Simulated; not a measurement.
in.yaml

```yaml
crystal:
  periodic: [false, false, false]
  atoms:
    - {symbol: Si, position_ang: [-0.115193, 0.000000, 1.136422]}
    - {symbol: P, position_ang: [0.110612, 0.000000, -1.097420]}
    - {symbol: H, position_ang: [0.548626, -1.206414, 1.714912]}
    - {symbol: H, position_ang: [0.548640, 1.206407, 1.714913]}
    - {symbol: H, position_ang: [-1.286574, 0.000008, -1.371929]}
basis:
  gaussian: {orbitals: 6-31G}
magnetization: {spin_polarized: false, initial_magnetization: 2}
correlation: {method: fic_mrcisd_q_relaxed, electrons: valence, active_space: {window: {electrons: 8, orbitals: 7}}}
accuracy: high
```

```sh
$ dft run in.yaml --threads 1 --pin off --events-out ev --progress --plain --max-ram 2393MiB
```

Problem. Roughly how long does this take on 1 thread of Arm Neoverse V2, shared host, and how much host memory?

Solution. 3.3 s wall and 0.14 GiB.

```
723 factors; integrals over basis functions are off by at most 3.8e-9 eV
mean field evaluation 1: about -17176.3324 eV, gradient 8.6e0 eV
mean field evaluation 2: about -17176.3365 eV, gradient 8.7e0 eV
mean field evaluation 4: about -17177.0891 eV, gradient 5.7e-1 eV
mean field evaluation 8: about -17177.0933 eV, gradient 7.2e-5 eV
mean field -17177.09325294 eV, -631.2465339937 hartree, gradient 2.3e-8 eV, S^2 2.000000; 0 other end points of the search recorded, 0 dependent functions left out
reference -17177.09325294 eV, -631.2465339937 hartree; 17, 15 occupied and 15, 17 virtual orbitals, 723 factors
state -17178.06043877 eV, -631.2820774172 hartree
contracted CI cycle   1: correlation -0.00000000 eV, -0.0000000000 hartree, residual 9.57e0 eV
contracted CI cycle   2: correlation -2.04636536 eV, -0.0752025399 hartree, residual 1.98e0 eV
contracted CI cycle   3: correlation -2.14260091 eV, -0.0787391313 hartree, residual 6.68e-1 eV
contracted CI cycle   4: correlation -2.15316977 eV, -0.0791275297 hartree, residual 2.33e-1 eV
contracted CI cycle   5: correlation -2.15452654 eV, -0.0791773900 hartree, residual 7.85e-2 eV
contracted CI cycle   6: correlation -2.15469339 eV, -0.0791835217 hartree, residual 3.36e-2 eV
contracted CI cycle   7: correlation -2.15472727 eV, -0.0791847667 hartree, residual 1.55e-2 eV
contracted CI cycle   8: correlation -2.15473408 eV, -0.0791850168 hartree, residual 6.68e-3 eV
contracted CI cycle   9: correlation -2.15473539 eV, -0.0791850649 hartree, residual 3.00e-3 eV
contracted CI cycle  10: correlation -2.15473563 eV, -0.0791850737 hartree, residual 1.32e-3 eV
contracted CI cycle  11: correlation -2.15473568 eV, -0.0791850756 hartree, residual 5.77e-4 eV
contracted CI cycle  12: correlation -2.15473569 eV, -0.0791850759 hartree, residual 2.38e-4 eV
contracted CI cycle  13: correlation -2.15473569 eV, -0.0791850760 hartree, residual 9.37e-5 eV
contracted CI cycle  14: correlation -2.15473569 eV, -0.0791850760 hartree, residual 3.56e-5 eV
contracted CI cycle  15: correlation -2.15473569 eV, -0.0791850760 hartree, residual 1.31e-5 eV
contracted CI cycle  16: correlation -2.15473569 eV, -0.0791850760 hartree, residual 4.56e-6 eV
contracted CI cycle  17: correlation -2.15473569 eV, -0.0791850760 hartree, residual 1.69e-6 eV
state -17178.06043877 eV, -631.2820774172 hartree; corrected -17180.34521752 eV, -631.3660414876 hartree
Total energy: -17180.34521752 eV, -631.3660414876 hartree
```
